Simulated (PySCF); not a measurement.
Isomers of C3H6O. All species are isolated molecules in the gas phase. One relaxed conformer stands for each flexible species; it need not be the lowest. Strings in code marks are SMILES.

Level of theory: B3LYP-D3(BJ)/def2-TZVP (PySCF). All candidates: neutral, multiplicity 1. B3LYP has the VWN-RPA correlation part, as in Gaussian. 

The HOMO–LUMO gap is 7.12 eV and the HOMO comes out as -6.50 eV.

Question: Which member has these values?
A) `C1COC1`
B) `OC1CC1` (H–O–C–C torsion 144°)
C) `CC(C)=O`
D) `C=COC` (C–C–O–C torsion 0°)

Answer: D, `C=COC` (C–C–O–C torsion 0°). The others give `OC1CC1` (H–O–C–C torsion 144°): 8.23 eV, -7.33 eV; `C1COC1`: 7.95 eV, -6.92 eV; `CC(C)=O`: 6.36 eV, -6.99 eV
